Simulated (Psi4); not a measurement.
**HSE06/aug-cc-pVDZ run of CH3AlO (SMILES [CH3][Al]=[O])**

Aim: the vertical ionisation energy of CH3AlO at HSE06/aug-cc-pVDZ, from 2 runs. 

The results are computed with Psi4 1.11.

1 further run of the same task is left out (set aside as unsound or not needed).

## (1) The structure to begin with

The species is CH3AlO (6 atoms), meant as a singlet with charge 0. SMILES: `[CH3][Al]=[O]`. The coordinates come from a PBE0-D4/def2-TZVP relaxation.

Bond lengths: C1–Al2 1.935 Å, Al2–O3 1.596 Å, C1–H4 1.092 Å, C1–H5 1.092 Å, C1–H6 1.092 Å. Angles: C1–Al2–O3 180.0°, Al2–C1–H4 110.5°, Al2–C1–H5 110.5°, Al2–C1–H6 110.5°, H4–C1–H5 108.4°, H4–C1–H6 108.4°, H5–C1–H6 108.4°.

## (2) A single-point energy at HSE06/aug-cc-pVDZ

ch3alo.xyz

```xyz
6
CH3AlO
C     -0.412500     0.498200    -0.315400
Al     0.696700    -0.841400     0.532500
O      1.611700    -1.946300     1.232100
H      0.065200     1.479100    -0.263900
H     -1.383600     0.560900     0.180800
H     -0.577400     0.249400    -1.366100
```

calc.py

```python
import psi4

psi4.set_memory('1600 MB')
psi4.set_num_threads(1)
psi4.core.set_output_file('run.log', False)

with open('ch3alo.xyz') as f:
    atoms = ''.join(f.readlines()[2:])
mol = psi4.geometry('0 1\n' + atoms + 'symmetry c1\nno_reorient\nno_com')

psi4.set_options(dict(puream=True, e_convergence=1e-09, d_convergence=1e-08, scf_type='pk', dft_radial_points=99, dft_spherical_points=590))

E, wfn = psi4.energy("hse06/aug-cc-pVDZ", return_wfn=True)
psi4.oeprop(wfn, "WIBERG_LOWDIN_INDICES", "MULLIKEN_CHARGES", "QUADRUPOLE", title="HSE06")
print(f'total energy {E:.8f} hartree = {E * 27.211386:.5f} eV')
for k, v in sorted(psi4.core.scalar_variables().items()):
    print(f'{k:45s} {v:18.10f}')
```

The run is started by

```bash
$ python calc.py
```

run.log:

```text
[...]
  Running in c1 symmetry.
[...]
  Nuclear repulsion =   83.909553177892164
[...]
  Multiplicity = 1
[...]
  Nalpha       = 15
  Nbeta        = 15
[...]
    Number of basis functions: 100
[...]
   @RKS iter   1:  -356.65756600404302   -1.70334e-01   1.20109e-02 ADIIS/DIIS
[...]
   @RKS iter  12:  -357.34629841046149    1.48930e-11   1.36953e-09 DIIS
[...]
    Orbital Energies [Eh]
    ---------------------
    Doubly Occupied:
       1A    -56.167403     2A    -19.135399     3A    -10.246348
       4A     -4.181605     5A     -2.713161     6A     -2.713161
       7A     -2.706278     8A     -0.859835     9A     -0.733850
      10A     -0.440108    11A     -0.440086    12A     -0.382816
      13A     -0.287949    14A     -0.253251    15A     -0.253251
[...]
  @RKS Final Energy:  -357.34629841046149
   => Energetics <=
    Nuclear Repulsion Energy =             83.9095531778921639
    One-Electron Energy =                -660.9176559863819875
    Two-Electron Energy =                 245.5415423562473052
    DFT Exchange-Correlation Energy =     -25.8797379582188469
    Empirical Dispersion Energy =           0.0000000000000000
    VV10 Nonlocal Energy =                  0.0000000000000000
    Total Energy =                       -357.3462984104614293
[...]
 Multipole Moments:
 ------------------------------------------------------------------------------------
     Multipole            Electronic (a.u.)      Nuclear  (a.u.)        Total (a.u.)
 ------------------------------------------------------------------------------------
 L = 1.  Multiply by 2.5417464519 to convert [e a0] to [Debye]
 Dipole X            :        -34.5572460           33.2211963           -1.3360497
 Dipole Y            :         41.7321813          -40.1188856            1.6132957
 Dipole Z            :        -26.4150915           25.3935728           -1.0215187
 Magnitude           :                                                    2.3305047
 L = 2.  Multiply by 1.3450342976 to convert [e a0^2] to [Debye ang]
 Quadrupole XX       :       -130.7988001          108.4304731          -22.3683270
 Quadrupole XY       :        131.2561738         -124.1735308            7.0826429
[...]
  Mulliken Charges: (a.u.)
   Center  Symbol    Alpha    Beta     Spin     Total
       1     C     2.79291  2.79291  0.00000  0.41419
       2    AL     6.05846  6.05846  0.00000  0.88308
       3     O     4.50041  4.50041  0.00000 -1.00082
       4     H     0.54945  0.54945  0.00000 -0.09890
       5     H     0.54935  0.54935  0.00000 -0.09871
       6     H     0.54942  0.54942  0.00000 -0.09884
   Total alpha = 15.00000, Total beta = 15.00000, Total charge = -0.00000
  Wiberg Bond Indices using Orthogonal Lowdin Orbitals:
[...]
```

On the terminal:

```text
total energy -357.34629841 hartree = -9723.88806 eV
CURRENT ENERGY                                   -357.3462984105
CURRENT REFERENCE ENERGY                         -357.3462984105
DD SOLVATION ENERGY                                 0.0000000000
DFT FUNCTIONAL TOTAL ENERGY                      -357.3462984105
DFT TOTAL ENERGY                                 -357.3462984105
DFT VV10 ENERGY                                     0.0000000000
DFT XC ENERGY                                     -25.8797379582
GRID ELECTRONS ALPHA                               14.9999997216
GRID ELECTRONS BETA                                14.9999997216
GRID ELECTRONS TOTAL                               29.9999994432
NUCLEAR REPULSION ENERGY                           83.9095531779
ONE-ELECTRON ENERGY                              -660.9176559864
PCM POLARIZATION ENERGY                             0.0000000000
PE ENERGY                                           0.0000000000
SCF ITERATION ENERGY                             -357.3462984105
SCF ITERATIONS                                     12.0000000000
SCF TOTAL ENERGY                                 -357.3462984105
TWO-ELECTRON ENERGY                               245.5415423562
XC GRID RADIAL POINTS                              99.0000000000
XC GRID SPHERICAL POINTS                          590.0000000000
XC GRID TOTAL POINTS                           338327.0000000000
```

Wall time 27 s (1 thread of Intel Xeon 6975P-C (Granite Rapids), shared host); peak memory 0.89 GiB.

## (3) The doublet cation: energy and forces at UHSE06/aug-cc-pVDZ

ch3alo.xyz is that of step 2.

run.py

```python
import numpy as np
from ase.calculators.psi4 import Psi4
from ase.io import read

mol = read('ch3alo.xyz')
calc = Psi4(atoms=mol, method='hse06', basis='aug-cc-pVDZ', memory='1600MB', num_threads=1, charge=1, multiplicity=2, label='psi4-calc', reference='uks')
calc.psi4.set_options({'puream': True, 'e_convergence': 1e-09, 'd_convergence': 1e-08, 'scf_type': 'pk', 'dft_radial_points': 99, 'dft_spherical_points': 590, 'maxiter': 200})
mol.calc = calc

forces = mol.get_forces()
print(f'energy: {mol.get_potential_energy():.6f} eV')
print('forces / eV A^-1')
print(np.round(forces, 5))
```

The run is started by

```bash
$ python run.py
```

psi4-calc.dat, shortened:

```text
[...]
  Running in c1 symmetry.
[...]
  Nuclear repulsion =   83.909553177892164
[...]
  Multiplicity = 2
[...]
  Nalpha       = 15
  Nbeta        = 14
[...]
    Number of basis functions: 100
[...]
   @UKS iter   1:  -356.62498608381242   -1.37754e-01   8.49325e-03 DIIS/ADIIS
[...]
   @UKS iter  13:  -357.00004996614990   -1.18234e-11   2.86948e-09 DIIS
[...]
   @S^2 Observed:                7.528433968E-01
[...]
  @UKS Final Energy:  -357.00004996614990
   => Energetics <=
    Nuclear Repulsion Energy =             83.9095531778921639
    One-Electron Energy =                -652.5241091515381413
    Two-Electron Energy =                 237.2731090003161967
    DFT Exchange-Correlation Energy =     -25.6586029928201000
    Empirical Dispersion Energy =           0.0000000000000000
    VV10 Nonlocal Energy =                  0.0000000000000000
    Total Energy =                       -357.0000499661499020
[...]
 Multipole Moments:
 ------------------------------------------------------------------------------------
     Multipole            Electronic (a.u.)      Nuclear  (a.u.)        Total (a.u.)
 ------------------------------------------------------------------------------------
 L = 1.  Multiply by 2.5417464519 to convert [e a0] to [Debye]
 Dipole X            :          3.0297415           -3.6445458           -0.6148043
 Dipole Y            :         -3.6593527            4.4012802            0.7419275
 Dipole Z            :          2.3161165           -2.7858595           -0.4697430
 Magnitude           :                                                    1.0719604
[...]
  -Total Gradient:
     Atom            X                  Y                   Z
    ------   -----------------  -----------------  -----------------
       1       -0.002262314781     0.002057041753    -0.001001442323
       2        0.063056783025    -0.076129836810     0.048190804932
       3       -0.059297210286     0.071628426359    -0.045361012810
       4       -0.004765956529    -0.003565143365    -0.002026628925
       5        0.004067980353     0.001980056024    -0.004560412851
       6       -0.000791814544     0.004020206505     0.004764428422
[...]
```

The script printed:

```text
energy: -9714.466170 eV
forces / eV A^-1
[[ 0.11633 -0.10578  0.0515 ]
 [-3.24251  3.91475 -2.47807]
 [ 3.04919 -3.68328  2.33256]
 [ 0.24508  0.18333  0.10421]
 [-0.20918 -0.10182  0.23451]
 [ 0.04072 -0.20673 -0.245  ]]
```

Run time: 49 s. Hardware: 1 thread of Intel Xeon 6975P-C (Granite Rapids), shared host; peak memory 0.93 GiB.

## (4) Summary of results

Level: HSE06/aug-cc-pVDZ.

```
                                          quantity          value
                      singlet CH3AlO: total energy  -357.34630 Eh
                     singlet CH3AlO: dipole moment         5.92 D
                       singlet CH3AlO: HOMO energy       -6.89 eV
                       singlet CH3AlO: LUMO energy       -1.98 eV
                     singlet CH3AlO: HOMO–LUMO gap        4.91 eV
                      doublet cation: total energy  -357.00005 Eh
doublet cation: HOMO energy (highest over α and β)      -15.35 eV
 doublet cation: LUMO energy (lowest over α and β)      -12.10 eV
                              doublet cation: ⟨S²⟩          0.753
          doublet cation: largest force on an atom     5.655 eV/Å
vertical ionisation energy (to the doublet cation)       9.422 eV
```

Removing an electron at fixed nuclei costs 9.42 eV (909 kJ/mol). −ε(HOMO) before ionisation, 6.89 eV, is 2.53 eV below this ionisation energy.
